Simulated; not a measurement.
Reaction (substitution at a C–O bond): `C=C(S)OC` + `OCC=S` → `COCC=S` + `C=C(O)S`

Computed with an electronic-structure code on PBE0-D4/def2-TZVP structures; ΔE is electronic, products minus reactants. CCSD(T)/CBS is the MP2 limit (def2-TZVPP, def2-QZVPP) plus CCSD(T) − MP2 in def2-TZVPP, frozen cores. Functionals use def2-TZVPP. Each species was taken in one conformer, which may not be the lowest.

`C=C(S)OC`:

Cartesian coordinates in Å:
```
C 0.158 0.750 -1.253
C 0.731 0.336 -0.122
S 2.420 0.686 0.221
O 0.135 -0.314 0.895
C -1.223 -0.654 0.716
H 0.762 1.217 -2.017
H -0.903 0.651 -1.434
H 2.635 -0.429 0.939
H -1.513 -1.220 1.599
H -1.844 0.244 0.636
H -1.359 -1.268 -0.180
```

`OCC=S`:

Cartesian coordinates in Å:
```
O 0.260 0.397 1.446
C 0.544 -0.259 0.261
C -0.434 -0.041 -0.834
S -1.744 0.883 -0.697
H -0.568 0.888 1.297
H 0.612 -1.349 0.421
H 1.534 0.041 -0.126
H -0.204 -0.561 -1.766
```

`COCC=S`:

Cartesian coordinates in Å:
```
C 0.984 0.517 1.069
O 1.041 -0.432 0.032
C -0.228 -0.853 -0.381
C -0.962 0.184 -1.175
S -2.558 0.336 -1.260
H 0.471 0.111 1.951
H 2.011 0.765 1.337
H 0.466 1.434 0.759
H -0.849 -1.189 0.460
H -0.070 -1.715 -1.041
H -0.305 0.843 -1.750
```

`C=C(O)S`:

Cartesian coordinates in Å:
```
C 0.012 0.783 -1.053
C 0.003 0.082 0.074
O 0.824 0.384 1.109
S -1.126 -1.254 0.327
H 0.622 1.674 -1.132
H -0.578 0.466 -1.900
H 0.438 0.036 1.919
H -0.197 -2.172 0.657
```

```
             level  ΔE (kcal/mol)  difference from CCSD(T)/CBS
         r2SCAN-D4            5.4                          1.9
           PBE0-D4            5.0                          1.5
           ωB97M-V            3.8                          0.3
            B2PLYP            3.9                          0.4
               PBE            5.3                          1.8
            r2SCAN            5.4                          1.9
     HF/def2-TZVPP            1.6                         -1.9
    MP2/def2-TZVPP            4.3                          0.8
   CCSD/def2-TZVPP            2.9                         -0.6
CCSD(T)/def2-TZVPP            3.4                         -0.1
     HF/def2-QZVPP            1.6                         -1.9
    MP2/def2-QZVPP            4.3                          0.8
SCS-MP2/def2-QZVPP            3.1                         -0.4
      HF/CBS(def2)            1.6                         -1.9
     MP2/CBS(def2)            4.4                          0.9
    CCSD/CBS(def2)            3.0                         -0.5
       CCSD(T)/CBS            3.5                            0
```

Largest T1 diagnostic among the species: 0.016.

In def2-TZVPP, CCSD(T) changes the Hartree–Fock value by +1.7 kcal/mol (the triples alone add +0.4 kcal/mol) and MP2 changes it by +2.7 kcal/mol.

CCSD(T)/CBS has its own doubt, a few kJ/mol and more with outer-core shells, so smaller differences from it don't rank the levels.

Wall-clock times of runs on species here (8 to 11 atoms): PBE0-D4/def2-TZVPP single point (4 runs), 2.1 to 3.6 s each; r2SCAN-D4/def2-TZVPP single point (4 runs), 3.5 to 6 s each; wB97M-V/def2-TZVPP single point (4 runs), 8 to 14 s each; MP2/def2-QZVPP single point (4 runs), 16 to 37 s each; CCSD(T)/def2-TZVPP single point (4 runs), 61 s to 3.3 min each; PBE0-D4/def2-TZVP vibrational analysis (3 runs), 1.7 to 2.9 min each. They ran on 2 to 4 threads of Arm Neoverse V1 or Arm Neoverse V2 (where recorded). Some hosts were shared with other jobs. The program was a development build.
